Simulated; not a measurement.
# doublet C5H7N+: levels of theory compared

We compute a comparison of 6 runs (UHF/STO-3G, UB3LYP/6-31G*, U-revPBE/cc-pVDZ, UBHLYP/cc-pVDZ, UBLYP/cc-pVDZ, UMP2/cc-pVDZ) of doublet C5H7N+. 

The calculation is run with an electronic-structure code.

40 further runs of the same task are left out: 40 set aside as unsound or not needed. Runs told in other sessions of the task aren't counted.

**1. Starting point**

C5H7N+: 13 atoms, total charge +1, spin state doublet. SMILES of the parent species: `Cc1ccc[nH]1`. Geometry: relaxed at PBE0-D4/def2-TZVP. That shape belongs to the parent species and isn't relaxed for this state.

Bond lengths: C1–C2 1.484 Å, C2–C3 1.373 Å, C3–C4 1.418 Å, C4–C5 1.369 Å, C2–N6 1.366 Å, C5–N6 1.366 Å, C1–H7 1.090 Å, C1–H8 1.095 Å, C1–H9 1.095 Å, C3–H10 1.079 Å, C4–H11 1.079 Å, C5–H12 1.078 Å, N6–H13 1.004 Å. Some angles: C1–C2–C3 131.1°, C1–C2–N6 122.0°, C3–C2–N6 106.9°, C2–C3–C4 107.9°, C3–C4–C5 107.2°, C4–C5–N6 107.6°, C2–N6–C5 110.5°, C2–C1–H7 109.7°, C2–C1–H8 112.1°, C2–C1–H9 112.1°.

**2. A single-point energy at UHF/STO-3G (run 1)**

Input file in.yaml:

```yaml
crystal:
  periodic: [false, false, false]
  atoms:
    - {symbol: C, position_ang: [-0.349910, -0.743020, 1.739150]}
    - {symbol: C, position_ang: [-0.027810, -0.213960, 0.390360]}
    - {symbol: C, position_ang: [0.946110, -0.570620, -0.509790]}
    - {symbol: C, position_ang: [0.809510, 0.259290, -1.651460]}
    - {symbol: C, position_ang: [-0.244690, 1.100250, -1.416530]}
    - {symbol: "N", position_ang: [-0.741230, 0.802960, -0.178710]}
    - {symbol: H, position_ang: [0.342250, -1.545050, 1.995040]}
    - {symbol: H, position_ang: [-1.364040, -1.152820, 1.788600]}
    - {symbol: H, position_ang: [-0.265600, 0.026450, 2.513510]}
    - {symbol: H, position_ang: [1.678550, -1.348750, -0.358060]}
    - {symbol: H, position_ang: [1.415820, 0.241350, -2.543370]}
    - {symbol: H, position_ang: [-0.678780, 1.878880, -2.022560]}
    - {symbol: H, position_ang: [-1.520190, 1.265030, 0.253820]}
basis:
  gaussian:
    orbitals: STO-3G
total_charge: 1
magnetization:
  spin_polarized: true
  initial_magnetization: 1
hamiltonian:
  xc: hf
accuracy: high
output: {orbitals: {seedname: orbitals}}
```

Launch:

```
$ dft run in.yaml --threads 1 --pin off --max-ram 3480MiB --events-out events.jsonl --progress --plain --runs-dir runs
```

Log:

```text
Warning: RAYON_NUM_THREADS=1 ignored (pool sized by the plan → 1); use --threads N
Functional definition: HF
  name "HF"
  exchange = exact_x
  correlation = 0
818 factors; integrals over basis functions are off by at most 1.7e-9 eV
mean field evaluation 1: about -6654.8999 eV, gradient 1.3e1 eV
mean field evaluation 2: about -6655.1760 eV, gradient 1.3e1 eV
mean field evaluation 4: about -6656.5753 eV, gradient 1.8e0 eV
mean field evaluation 8: about -6656.6589 eV, gradient 2.9e-1 eV
mean field evaluation 16: about -6656.7295 eV, gradient 4.0e-1 eV
mean field evaluation 32: about -6655.6865 eV, gradient 3.0e-1 eV
mean field -6656.73945532 eV, -244.6306628828 hartree, gradient 1.7e-8 eV, S^2 0.927415; 1 other end points of the search recorded, 0 dependent functions left out
reference -6656.73945532 eV, -244.6306628828 hartree; 22, 21 occupied and 15, 16 virtual orbitals, 818 factors
Total energy: -6656.73945532 eV, -244.6306628828 hartree
```

Wall time 1.6 s (1 thread of Arm Neoverse V1, shared host); peak memory 0.095 GiB.

**3. A single-point energy at UB3LYP/6-31G(d) (Cartesian functions) (run 2)**

Input file in.yaml:

```yaml
basis:
  gaussian:
    orbitals: "6-31G*"
crystal:
  periodic: [false, false, false]
  atoms:
    - symbol: C
      position_ang: [-0.349910, -0.743020, 1.739150]
    - symbol: C
      position_ang: [-0.027810, -0.213960, 0.390360]
    - symbol: C
      position_ang: [0.946110, -0.570620, -0.509790]
    - symbol: C
      position_ang: [0.809510, 0.259290, -1.651460]
    - symbol: C
      position_ang: [-0.244690, 1.100250, -1.416530]
    - symbol: N
      position_ang: [-0.741230, 0.802960, -0.178710]
    - symbol: H
      position_ang: [0.342250, -1.545050, 1.995040]
    - symbol: H
      position_ang: [-1.364040, -1.152820, 1.788600]
    - symbol: H
      position_ang: [-0.265600, 0.026450, 2.513510]
    - symbol: H
      position_ang: [1.678550, -1.348750, -0.358060]
    - symbol: H
      position_ang: [1.415820, 0.241350, -2.543370]
    - symbol: H
      position_ang: [-0.678780, 1.878880, -2.022560]
    - symbol: H
      position_ang: [-1.520190, 1.265030, 0.253820]
total_charge: 1
magnetization:
  spin_polarized: true
  initial_magnetization: 1
hamiltonian:
  xc: {name: B3LYP}
accuracy: high
output:
  orbitals: {seedname: orbitals}
```

Launch:

```
$ dft run in.yaml --threads 1 --pin off --max-ram 3480MiB --events-out events.jsonl --progress --plain --runs-dir runs
```

Log:

```text
Warning: RAYON_NUM_THREADS=1 ignored (pool sized by the plan → 1); use --threads N
Functional definition: B3LYP
  name "B3LYP"
  parameter a0 = 0.2
  parameter ax = 0.72
  parameter ac = 0.81
  exchange = (1 - a0 - ax)*slater_x + ax*b88_x + a0*exact_x
  correlation = (1 - ac)*vwn_rpa_c + ac*lyp_c
2519 factors; integrals over basis functions are off by at most 3.0e-9 eV
mean field evaluation 1: about -6769.7827 eV, gradient 4.9e1 eV
mean field evaluation 2: about -6767.5187 eV, gradient 5.5e1 eV
mean field evaluation 4: about -6781.0266 eV, gradient 3.3e0 eV
mean field evaluation 8: about -6781.2711 eV, gradient 1.9e-1 eV
mean field evaluation 16: about -6781.2715 eV, gradient 3.3e-3 eV
mean field evaluation 32: about -6781.2715 eV, gradient 7.1e-8 eV
mean field -6781.27151763 eV, -249.2071317621 hartree, gradient 7.1e-8 eV, S^2 0.758666; 2 other end points of the search recorded, 0 dependent functions left out
reference -6781.27155368 eV, -249.2071330866 hartree; 22, 21 occupied and 82, 83 virtual orbitals, 2519 factors
Total energy: -6781.27155368 eV, -249.2071330866 hartree
```

Wall time 24 s (1 thread of Arm Neoverse V1, shared host); peak memory 0.55 GiB.

Runs 3 to 4 aren't shown in full; the table further down has their settings and results.

**4. The energy at UBLYP/cc-pVDZ (run 5)**

in.yaml: that of step 3 with these lines changed.

```diff
@@ -1,4 +1 @@
-basis:
-  gaussian:
-    orbitals: "6-31G*"
 crystal:
@@ -16,3 +13,3 @@
       position_ang: [-0.244690, 1.100250, -1.416530]
-    - symbol: N
+    - symbol: "N"
       position_ang: [-0.741230, 0.802960, -0.178710]
@@ -32,10 +29,8 @@
       position_ang: [-1.520190, 1.265030, 0.253820]
+basis:
+  gaussian: {orbitals: cc-pVDZ}
 total_charge: 1
-magnetization:
-  spin_polarized: true
-  initial_magnetization: 1
-hamiltonian:
-  xc: {name: B3LYP}
+magnetization: {spin_polarized: true, initial_magnetization: 1}
+hamiltonian: {xc: {name: BLYP}}
 accuracy: high
-output:
-  orbitals: {seedname: orbitals}
+output: {orbitals: {seedname: orbitals}}
```

Launch:

```
$ dft run in.yaml --threads 1 --pin off --max-ram 3480MiB --events-out events.jsonl --progress --plain --runs-dir runs
```

Log:

```text
Warning: RAYON_NUM_THREADS=1 ignored (pool sized by the plan → 1); use --threads N
Functional definition: BLYP
  name "BLYP"
  parameter beta = 0.0042
  parameter a = 0.04918
  parameter b = 0.132
  parameter c = 0.2533
  parameter d = 0.349
  exchange = b88_x(beta = beta)
  correlation = lyp_c(a = a, b = b, c = c, d = d)
2900 factors; integrals over basis functions are off by at most 2.9e-9 eV
mean field evaluation 1: about -6760.9547 eV, gradient 5.9e1 eV
mean field evaluation 2: about -6740.8686 eV, gradient 8.5e1 eV
mean field evaluation 4: about -6778.1136 eV, gradient 7.2e0 eV
mean field evaluation 8: about -6778.3701 eV, gradient 1.9e-1 eV
mean field evaluation 16: about -6778.3624 eV, gradient 6.6e-4 eV
mean field evaluation 32: about -6778.0068 eV, gradient 3.5e0 eV
mean field -6778.36236350 eV, -249.1002223196 hartree, gradient 8.4e-8 eV, S^2 0.754463; 1 other end points of the search recorded, 0 dependent functions left out
reference -6778.36242053 eV, -249.1002244154 hartree; 22, 21 occupied and 97, 98 virtual orbitals, 2900 factors
Total energy: -6778.36242053 eV, -249.1002244154 hartree
```

It took 21 s on 1 thread of Arm Neoverse V1, shared host; peak memory 0.48 GiB.

**5. A single-point energy at UMP2/cc-pVDZ (run 6)**

Input file in.yaml:

```yaml
basis:
  gaussian:
    orbitals: cc-pVDZ
crystal:
  periodic: [false, false, false]
  atoms:
    - {symbol: C, position_ang: [-0.349910, -0.743020, 1.739150]}
    - {symbol: C, position_ang: [-0.027810, -0.213960, 0.390360]}
    - {symbol: C, position_ang: [0.946110, -0.570620, -0.509790]}
    - {symbol: C, position_ang: [0.809510, 0.259290, -1.651460]}
    - {symbol: C, position_ang: [-0.244690, 1.100250, -1.416530]}
    - {symbol: N, position_ang: [-0.741230, 0.802960, -0.178710]}
    - {symbol: H, position_ang: [0.342250, -1.545050, 1.995040]}
    - {symbol: H, position_ang: [-1.364040, -1.152820, 1.788600]}
    - {symbol: H, position_ang: [-0.265600, 0.026450, 2.513510]}
    - {symbol: H, position_ang: [1.678550, -1.348750, -0.358060]}
    - {symbol: H, position_ang: [1.415820, 0.241350, -2.543370]}
    - {symbol: H, position_ang: [-0.678780, 1.878880, -2.022560]}
    - {symbol: H, position_ang: [-1.520190, 1.265030, 0.253820]}
total_charge: 1
magnetization:
  spin_polarized: true
  initial_magnetization: 1
correlation:
  method: mp2
  frozen_orbitals: {C: 1, H: 0, "N": 1}
accuracy: high
```

Launch:

```
$ dft run in.yaml --threads 1 --pin off --max-ram 3480MiB --events-out events.jsonl --progress --plain --runs-dir runs
```

Log:

```text
Warning: RAYON_NUM_THREADS=1 ignored (pool sized by the plan → 1); use --threads N
[... 4 set-up lines as earlier in the session ...]
2900 factors; integrals over basis functions are off by at most 2.9e-9 eV
mean field evaluation 1: about -6733.4633 eV, gradient 2.8e1 eV
mean field evaluation 2: about -6733.8118 eV, gradient 2.8e1 eV
mean field evaluation 4: about -6738.3352 eV, gradient 3.2e0 eV
mean field evaluation 8: about -6738.4525 eV, gradient 3.4e-1 eV
mean field evaluation 16: about -6738.4665 eV, gradient 2.2e-3 eV
mean field evaluation 32: about -6738.1417 eV, gradient 2.5e0 eV
mean field -6738.46647895 eV, -247.6340756047 hartree, gradient 4.4e-8 eV, S^2 0.816930; 3 other end points of the search recorded, 0 dependent functions left out
6 core orbitals not correlated: weight in the atoms' cores, before any rotation towards them, 1.000 or more for the frozen orbitals, at most 0.000 for the correlated occupied ones
reference -6738.46647895 eV, -247.6340756047 hartree; 16, 15 occupied and 97, 98 virtual orbitals, 2900 factors
second order -21.32773703 eV of doubles, -0.00000000 eV of singles
Total energy: -6759.79421598 eV, -248.4178554841 hartree
```

Wall time 17 s (1 thread of Arm Neoverse V1, shared host); peak memory 0.52 GiB.

**6. All runs side by side**

```csv
run,level,Cartesian functions,frozen core orbitals,energy (Eh),HOMO energy (eV),LUMO energy (eV),⟨S²⟩,wall time
1,UHF/STO-3G,no,–,-244.630663,-14.33,-3.70,0.927,1.6 s
2,UB3LYP/6-31G* (Cartesian functions),yes,–,-249.207133,-12.61,-9.91,0.759,24 s
3,U-revPBE/cc-pVDZ,no,–,-249.153695,-11.74,-10.67,0.756,22 s
4,UBHLYP/cc-pVDZ,no,–,-249.069496,-13.90,-8.58,0.768,33 s
5,UBLYP/cc-pVDZ,no,–,-249.100224,-11.55,-10.60,0.754,21 s
6,UMP2/cc-pVDZ,no,6,-248.417855,–,–,0.817,17 s
```

**7. Outcome**

| quantity | value |
| --- | --- |
| run 6: total energy | -248.41786 Eh |
| run 6: correlation energy (6 core orbitals frozen) | -783.8 mEh |
| run 6: ⟨S²⟩ of the reference determinant | 0.817 |

**Reading.** Totals of different functionals can't be ranked against each other. In run 1 the basis is minimal, so the values are rough. Spin contamination of the reference: run 1 ⟨S²⟩ = 0.93. All runs together took 2 min, the longest 33 s.
